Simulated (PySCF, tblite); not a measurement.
# H₃F₄−, an ion with solvent molecules as drawn: NMR shifts, interaction energy, infrared bands, spin-spin couplings and core binding energies, part 2 of 4

tblite 0.8.0 and PySCF 2.14.0. Atoms count from 0, parts from 1.

## 5. Counterpoise and decomposition: wB97M-D3(BJ)/def2-TZVPD

Job settings and geometry (Å):

```
{"job": {"kind": "inter", "xc": "wB97M-D3(BJ)", "basis": "def2-TZVPD", "pairs": true}, "charge": -1, "multiplicity": 1, "parts": [{"atoms": "0-0", "charge": -1, "multiplicity": 1}, {"atoms": "1-2", "charge": 0, "multiplicity": 1}, {"atoms": "3-4", "charge": 0, "multiplicity": 1}, {"atoms": "5-6", "charge": 0, "multiplicity": 1}]}
F     -0.968293    -0.216046     0.630447
F      0.692822    -1.910919     1.036926
H     -0.293724    -0.904644     0.795758
F      2.589062    -1.420459     2.437433
H      1.818921    -1.619190     1.868329
F      0.463764    -4.088750     0.029712
H      0.556659    -3.205740     0.438120
```

Method: wB97M-D3(BJ)/def2-TZVPD interaction energy, counterpoise and uncorrected, gas phase.

Standard output:

```text
part 1, own basis, geometry of the cluster
coarse grid: 5304 points
cycle   1  E = -99.7735595435  dE = -1.701e-01  |g| = 8.390e-01  |ddm| = 3.042e-01
cycle   2  E = -99.4217741307  dE =  3.518e-01  |g| = 1.736e+00  |ddm| = 1.187e+00
cycle   3  E = -99.9129072191  dE = -4.911e-01  |g| = 3.879e-02  |ddm| = 7.668e-01
cycle   4  E = -99.9130379075  dE = -1.307e-04  |g| = 2.144e-02  |ddm| = 3.124e-02
cycle   5  E = -99.9130976974  dE = -5.979e-05  |g| = 1.450e-03  |ddm| = 8.861e-03
cycle   6  E = -99.9130979605  dE = -2.631e-07  |g| = 2.299e-04  |ddm| = 4.862e-04
final grid: 11608 points
cycle   7  E = -99.9130859017  dE =  1.872e-09  |g| = 2.255e-04  |ddm| = 1.777e-04
cycle   8  E = -99.9130858948  dE =  6.925e-09  |g| = 3.200e-04  |ddm| = 1.966e-04
cycle   9  E = -99.9130859089  dE = -1.404e-08  |g| = 1.900e-06  |ddm| = 1.112e-04
cycle  10  E = -99.9130859089  dE = -1.236e-12  |g| = 7.399e-08  |ddm| = 3.603e-06
converged SCF energy = -99.9130859089

part 2, own basis, geometry of the cluster
coarse grid: 7776 points
cycle   1  E = -100.3074740256  dE = -2.212e-01  |g| = 6.247e-01  |ddm| = 5.466e-01
cycle   2  E = -100.1977158422  dE =  1.098e-01  |g| = 1.137e+00  |ddm| = 6.862e-01
cycle   3  E = -100.4009963656  dE = -2.033e-01  |g| = 6.432e-02  |ddm| = 3.711e-01
cycle   4  E = -100.4016911207  dE = -6.948e-04  |g| = 2.190e-02  |ddm| = 2.523e-02
cycle   5  E = -100.4017916701  dE = -1.005e-04  |g| = 2.572e-03  |ddm| = 1.170e-02
cycle   6  E = -100.4017954073  dE = -3.737e-06  |g| = 6.271e-04  |ddm| = 3.344e-03
final grid: 16976 points
cycle   7  E = -100.4017584361  dE = -1.924e-07  |g| = 7.638e-04  |ddm| = 8.541e-04
cycle   8  E = -100.4017583796  dE =  5.653e-08  |g| = 1.059e-03  |ddm| = 6.040e-04
cycle   9  E = -100.4017585452  dE = -1.656e-07  |g| = 5.667e-05  |ddm| = 3.648e-04
cycle  10  E = -100.4017585477  dE = -2.504e-09  |g| = 9.705e-06  |ddm| = 8.885e-05
cycle  11  E = -100.4017585478  dE = -3.419e-11  |g| = 6.998e-07  |ddm| = 9.743e-06
converged SCF energy = -100.4017585478

part 3, own basis, geometry of the cluster
coarse grid: 7776 points
cycle   1  E = -100.4628415969  dE = -1.354e-01  |g| = 4.732e-01  |ddm| = 6.036e-01
cycle   2  E = -100.4638595885  dE = -1.018e-03  |g| = 5.405e-01  |ddm| = 3.967e-01
cycle   3  E = -100.5024624659  dE = -3.860e-02  |g| = 2.642e-02  |ddm| = 1.790e-01
cycle   4  E = -100.5025439967  dE = -8.153e-05  |g| = 5.769e-03  |ddm| = 1.071e-02
cycle   5  E = -100.5025500736  dE = -6.077e-06  |g| = 5.293e-04  |ddm| = 4.057e-03
final grid: 16976 points
cycle   6  E = -100.5025444807  dE = -1.128e-07  |g| = 1.406e-04  |ddm| = 9.794e-04
cycle   7  E = -100.5025444888  dE = -8.057e-09  |g| = 9.483e-05  |ddm| = 2.675e-04
cycle   8  E = -100.5025444901  dE = -1.368e-09  |g| = 3.802e-05  |ddm| = 5.047e-05
cycle   9  E = -100.5025444905  dE = -3.710e-10  |g| = 3.526e-06  |ddm| = 4.912e-05
converged SCF energy = -100.5025444905

part 4, own basis, geometry of the cluster
coarse grid: 7776 points
cycle   1  E = -100.4629645761  dE = -1.350e-01  |g| = 4.731e-01  |ddm| = 6.037e-01
cycle   2  E = -100.4640202955  dE = -1.056e-03  |g| = 5.400e-01  |ddm| = 3.965e-01
cycle   3  E = -100.5025439658  dE = -3.852e-02  |g| = 2.641e-02  |ddm| = 1.789e-01
cycle   4  E = -100.5026254150  dE = -8.145e-05  |g| = 5.758e-03  |ddm| = 1.071e-02
cycle   5  E = -100.5026314678  dE = -6.053e-06  |g| = 5.278e-04  |ddm| = 4.052e-03
final grid: 16976 points
cycle   6  E = -100.5026121523  dE = -1.097e-07  |g| = 1.356e-04  |ddm| = 9.564e-04
cycle   7  E = -100.5026121602  dE = -7.912e-09  |g| = 8.646e-05  |ddm| = 2.615e-04
cycle   8  E = -100.5026121614  dE = -1.169e-09  |g| = 3.907e-05  |ddm| = 5.030e-05
cycle   9  E = -100.5026121617  dE = -3.622e-10  |g| = 3.569e-06  |ddm| = 4.681e-05
converged SCF energy = -100.5026121617

part 1, own basis, relaxed alone: E = -99.9130859089 (as before)

part 2, own basis, relaxed alone
coarse grid: 7776 points
cycle   1  E = -100.4687996122  dE = -9.468e-02  |g| = 4.645e-01  |ddm| = 6.194e-01
cycle   2  E = -100.4724518189  dE = -3.652e-03  |g| = 5.042e-01  |ddm| = 3.810e-01
cycle   3  E = -100.5053305841  dE = -3.288e-02  |g| = 2.575e-02  |ddm| = 1.679e-01
cycle   4  E = -100.5054066231  dE = -7.604e-05  |g| = 5.015e-03  |ddm| = 1.077e-02
cycle   5  E = -100.5054112764  dE = -4.653e-06  |g| = 4.343e-04  |ddm| = 3.769e-03
final grid: 16976 points
cycle   6  E = -100.5053976976  dE = -6.436e-08  |g| = 1.017e-04  |ddm| = 8.210e-04
cycle   7  E = -100.5053977011  dE = -3.484e-09  |g| = 7.289e-05  |ddm| = 2.156e-04
cycle   8  E = -100.5053977018  dE = -7.004e-10  |g| = 2.206e-05  |ddm| = 3.699e-05
converged SCF energy = -100.5053977018

part 3, own basis, relaxed alone: E = -100.5053977018 (as before)

part 4, own basis, relaxed alone: E = -100.5053977018 (as before)

cluster
final grid: 62536 points
cycle   1  E = -401.5591727879  dE = -2.725e-01  |g| = 1.964e-01  |ddm| = 8.658e-01
cycle   2  E = -401.5753107534  dE = -1.614e-02  |g| = 1.127e-01  |ddm| = 2.861e-01
cycle   3  E = -401.5773896193  dE = -2.079e-03  |g| = 5.371e-02  |ddm| = 8.977e-02
cycle   4  E = -401.5780828490  dE = -6.932e-04  |g| = 9.668e-03  |ddm| = 5.300e-02
cycle   5  E = -401.5781125173  dE = -2.967e-05  |g| = 2.346e-03  |ddm| = 1.582e-02
cycle   6  E = -401.5781137809  dE = -1.264e-06  |g| = 1.315e-03  |ddm| = 3.062e-03
cycle   7  E = -401.5781141322  dE = -3.513e-07  |g| = 1.223e-04  |ddm| = 1.696e-03
cycle   8  E = -401.5781141413  dE = -9.095e-09  |g| = 6.453e-05  |ddm| = 5.820e-04
cycle   9  E = -401.5781141420  dE = -7.000e-10  |g| = 2.485e-05  |ddm| = 1.240e-04
converged SCF energy = -401.5781141420

part 1 in the basis of the cluster
final grid: 62536 points
cycle   1  E = -99.9131389666  dE = -5.158e-05  |g| = 1.297e-03  |ddm| = 1.588e-01
cycle   2  E = -99.9131414270  dE = -2.460e-06  |g| = 6.010e-04  |ddm| = 3.167e-02
cycle   3  E = -99.9131417147  dE = -2.876e-07  |g| = 6.227e-04  |ddm| = 8.239e-03
cycle   4  E = -99.9131418235  dE = -1.088e-07  |g| = 4.369e-05  |ddm| = 3.922e-03
cycle   5  E = -99.9131418275  dE = -4.064e-09  |g| = 7.882e-06  |ddm| = 8.708e-04
cycle   6  E = -99.9131418276  dE = -8.788e-11  |g| = 2.417e-06  |ddm| = 1.097e-04
converged SCF energy = -99.9131418276

part 2 in the basis of the cluster
final grid: 62536 points
cycle   1  E = -100.4020893245  dE = -3.452e-04  |g| = 3.709e-03  |ddm| = 2.425e-01
cycle   2  E = -100.4020938038  dE = -4.479e-06  |g| = 9.259e-04  |ddm| = 2.971e-02
cycle   3  E = -100.4020938283  dE = -2.447e-08  |g| = 1.184e-03  |ddm| = 4.561e-03
cycle   4  E = -100.4020940360  dE = -2.078e-07  |g| = 4.799e-05  |ddm| = 6.103e-04
cycle   5  E = -100.4020940370  dE = -1.020e-09  |g| = 1.216e-05  |ddm| = 2.180e-04
cycle   6  E = -100.4020940371  dE = -3.773e-11  |g| = 1.792e-06  |ddm| = 2.958e-05
converged SCF energy = -100.4020940371

part 3 in the basis of the cluster
final grid: 62536 points
cycle   1  E = -100.5026213931  dE = -8.270e-05  |g| = 1.468e-03  |ddm| = 1.582e-01
cycle   2  E = -100.5026222679  dE = -8.747e-07  |g| = 2.209e-04  |ddm| = 1.845e-02
cycle   3  E = -100.5026222933  dE = -2.545e-08  |g| = 9.750e-05  |ddm| = 3.044e-03
cycle   4  E = -100.5026222946  dE = -1.251e-09  |g| = 3.120e-05  |ddm| = 1.271e-04
cycle   5  E = -100.5026222947  dE = -1.627e-10  |g| = 1.946e-06  |ddm| = 8.203e-05
converged SCF energy = -100.5026222947

part 4 in the basis of the cluster
final grid: 62536 points
cycle   1  E = -100.5026882977  dE = -8.188e-05  |g| = 1.464e-03  |ddm| = 1.574e-01
cycle   2  E = -100.5026891690  dE = -8.713e-07  |g| = 2.206e-04  |ddm| = 1.839e-02
cycle   3  E = -100.5026891944  dE = -2.535e-08  |g| = 9.741e-05  |ddm| = 3.037e-03
cycle   4  E = -100.5026891956  dE = -1.250e-09  |g| = 3.096e-05  |ddm| = 1.262e-04
cycle   5  E = -100.5026891958  dE = -1.596e-10  |g| = 1.937e-06  |ddm| = 8.152e-05
converged SCF energy = -100.5026891958

parts 1 and 2 in the basis of the cluster
final grid: 62536 points
cycle   1  E = -200.4690595117  dE = -1.908e-01  |g| = 1.571e-01  |ddm| = 7.077e-01
cycle   2  E = -200.4804451924  dE = -1.139e-02  |g| = 8.237e-02  |ddm| = 2.392e-01
cycle   3  E = -200.4817711979  dE = -1.326e-03  |g| = 4.459e-02  |ddm| = 8.135e-02
cycle   4  E = -200.4822589180  dE = -4.877e-04  |g| = 1.202e-02  |ddm| = 4.416e-02
cycle   5  E = -200.4822989365  dE = -4.002e-05  |g| = 3.995e-03  |ddm| = 1.920e-02
cycle   6  E = -200.4823018951  dE = -2.959e-06  |g| = 1.596e-03  |ddm| = 4.234e-03
cycle   7  E = -200.4823026746  dE = -7.795e-07  |g| = 1.708e-04  |ddm| = 3.740e-03
cycle   8  E = -200.4823026999  dE = -2.531e-08  |g| = 3.554e-05  |ddm| = 1.180e-03
cycle   9  E = -200.4823027013  dE = -1.399e-09  |g| = 6.957e-06  |ddm| = 3.979e-04
cycle  10  E = -200.4823027014  dE = -5.451e-11  |g| = 1.877e-06  |ddm| = 8.941e-05
converged SCF energy = -200.4823027014

parts 1 and 3 in the basis of the cluster
final grid: 62536 points
cycle   1  E = -200.4303489166  dE = -1.483e-03  |g| = 2.395e-02  |ddm| = 2.344e-01
cycle   2  E = -200.4304586956  dE = -1.098e-04  |g| = 2.211e-02  |ddm| = 5.027e-02
cycle   3  E = -200.4305297269  dE = -7.103e-05  |g| = 3.679e-03  |ddm| = 1.074e-02
cycle   4  E = -200.4305396534  dE = -9.927e-06  |g| = 1.416e-03  |ddm| = 1.088e-02
cycle   5  E = -200.4305414721  dE = -1.819e-06  |g| = 1.157e-03  |ddm| = 6.214e-03
cycle   6  E = -200.4305418506  dE = -3.785e-07  |g| = 1.989e-04  |ddm| = 2.166e-03
cycle   7  E = -200.4305419153  dE = -6.471e-08  |g| = 2.990e-05  |ddm| = 2.276e-03
cycle   8  E = -200.4305419168  dE = -1.500e-09  |g| = 6.665e-06  |ddm| = 4.640e-04
cycle   9  E = -200.4305419169  dE = -5.130e-11  |g| = 1.341e-06  |ddm| = 8.098e-05
converged SCF energy = -200.4305419169

parts 1 and 4 in the basis of the cluster
final grid: 62536 points
cycle   1  E = -200.4303771706  dE = -1.474e-03  |g| = 2.389e-02  |ddm| = 2.340e-01
cycle   2  E = -200.4304864560  dE = -1.093e-04  |g| = 2.202e-02  |ddm| = 5.027e-02
cycle   3  E = -200.4305569478  dE = -7.049e-05  |g| = 3.672e-03  |ddm| = 1.072e-02
cycle   4  E = -200.4305668255  dE = -9.878e-06  |g| = 1.407e-03  |ddm| = 1.090e-02
cycle   5  E = -200.4305686315  dE = -1.806e-06  |g| = 1.149e-03  |ddm| = 6.210e-03
cycle   6  E = -200.4305690038  dE = -3.724e-07  |g| = 1.988e-04  |ddm| = 2.143e-03
cycle   7  E = -200.4305690681  dE = -6.430e-08  |g| = 2.982e-05  |ddm| = 2.266e-03
cycle   8  E = -200.4305690696  dE = -1.490e-09  |g| = 6.650e-06  |ddm| = 4.632e-04
cycle   9  E = -200.4305690697  dE = -5.244e-11  |g| = 1.338e-06  |ddm| = 8.075e-05
converged SCF energy = -200.4305690697

parts 2 and 3 in the basis of the cluster
final grid: 62536 points
cycle   1  E = -200.9107076757  dE = -2.027e-02  |g| = 5.637e-02  |ddm| = 3.557e-01
cycle   2  E = -200.9116806372  dE = -9.730e-04  |g| = 3.844e-02  |ddm| = 7.990e-02
cycle   3  E = -200.9118882268  dE = -2.076e-04  |g| = 2.137e-02  |ddm| = 2.100e-02
cycle   4  E = -200.9119679784  dE = -7.975e-05  |g| = 2.955e-03  |ddm| = 1.362e-02
cycle   5  E = -200.9119710927  dE = -3.114e-06  |g| = 1.330e-03  |ddm| = 4.226e-03
cycle   6  E = -200.9119714103  dE = -3.176e-07  |g| = 3.891e-04  |ddm| = 7.685e-04
cycle   7  E = -200.9119714753  dE = -6.494e-08  |g| = 8.434e-05  |ddm| = 5.633e-04
cycle   8  E = -200.9119714844  dE = -9.099e-09  |g| = 3.177e-05  |ddm| = 1.872e-04
cycle   9  E = -200.9119714863  dE = -1.901e-09  |g| = 7.298e-06  |ddm| = 1.113e-04
cycle  10  E = -200.9119714863  dE = -7.265e-11  |g| = 1.262e-06  |ddm| = 2.529e-05
converged SCF energy = -200.9119714863

parts 2 and 4 in the basis of the cluster
final grid: 62536 points
cycle   1  E = -200.9108371727  dE = -2.002e-02  |g| = 5.610e-02  |ddm| = 3.546e-01
cycle   2  E = -200.9117972471  dE = -9.601e-04  |g| = 3.847e-02  |ddm| = 7.967e-02
cycle   3  E = -200.9120054380  dE = -2.082e-04  |g| = 2.121e-02  |ddm| = 2.092e-02
cycle   4  E = -200.9120842139  dE = -7.878e-05  |g| = 2.929e-03  |ddm| = 1.356e-02
cycle   5  E = -200.9120872954  dE = -3.082e-06  |g| = 1.316e-03  |ddm| = 4.199e-03
cycle   6  E = -200.9120876085  dE = -3.131e-07  |g| = 3.887e-04  |ddm| = 7.632e-04
cycle   7  E = -200.9120876741  dE = -6.559e-08  |g| = 8.527e-05  |ddm| = 5.631e-04
cycle   8  E = -200.9120876835  dE = -9.385e-09  |g| = 3.201e-05  |ddm| = 1.904e-04
cycle   9  E = -200.9120876854  dE = -1.931e-09  |g| = 7.262e-06  |ddm| = 1.125e-04
cycle  10  E = -200.9120876855  dE = -7.208e-11  |g| = 1.248e-06  |ddm| = 2.506e-05
converged SCF energy = -200.9120876855

parts 3 and 4 in the basis of the cluster
final grid: 62536 points
cycle   1  E = -200.9999934783  dE = -4.381e-04  |g| = 1.435e-02  |ddm| = 2.197e-01
cycle   2  E = -201.0000032989  dE = -9.821e-06  |g| = 1.465e-02  |ddm| = 2.255e-02
cycle   3  E = -201.0000314013  dE = -2.810e-05  |g| = 1.121e-03  |ddm| = 5.889e-03
cycle   4  E = -201.0000318611  dE = -4.597e-07  |g| = 2.745e-04  |ddm| = 2.207e-03
cycle   5  E = -201.0000318998  dE = -3.871e-08  |g| = 4.215e-05  |ddm| = 5.404e-04
cycle   6  E = -201.0000319013  dE = -1.550e-09  |g| = 8.076e-06  |ddm| = 1.284e-04
cycle   7  E = -201.0000319014  dE = -4.133e-11  |g| = 4.308e-06  |ddm| = 1.898e-05
converged SCF energy = -201.0000319014

Interaction energy (kcal/mol)
  counterpoise     -163.029
  uncorrected      -163.388
  dispersion part    -1.404
  deformation        68.469
  binding           -94.560

Decomposition of the uncorrected value (kcal/mol)
  electrostatic    -131.294
  Pauli             152.165
  orbital          -182.854
  dispersion         -1.404

Charge of each part in the cluster: -0.681 -0.122 -0.099 -0.099

Pairs (kcal/mol): 1-2 -105.088, 1-3 -9.338, 1-4 -9.313, 2-3 -5.068, 2-4 -5.098, 3-4 3.141
  two-body sum -130.764, many-body rest -32.266
```

It took 73 s on 1 thread of Intel Xeon Platinum 8488C, shared host; peak memory 0.61 GiB.

Contacts at this geometry (a selection, picked against the atoms' radii; other short pairs can be missing):

```csv
atoms,distance (Å),kind (by distance and angle),angle (°)
F0···H2,0.98,bonding distance,–
H4···F1,1.43,hydrogen bond,180
H6···F1,1.43,hydrogen bond,180
```

The decomposition goes in steps from the parts' own densities: electrostatics between them unchanged, then the rise on making their orbitals orthogonal (called Pauli here; it holds the exchange-correlation between the parts too, so it can be small or negative at long range), then orbital relaxation, then the dispersion term. Charges of the parts share the cluster's density out in proportion to the parts' own densities.

The SCF energies in the log hold no dispersion term; the tabulated energies do.

The parts:

```csv
part,SMILES,deformation (kcal/mol),HOMO alone (eV),charge in the cluster (e)
1,[F-],0.00,-2.89,-0.681
2,F,64.93,-14.53,-0.122
3,F,1.79,-14.53,-0.099
4,F,1.75,-14.53,-0.099
```

At this geometry H2 has moved to F0 of another part (0.98 Å), so this energy is mostly that of cutting a chemical bond between strained fragments, not an intermolecular interaction.

(Part 2 of 4 ends here.)
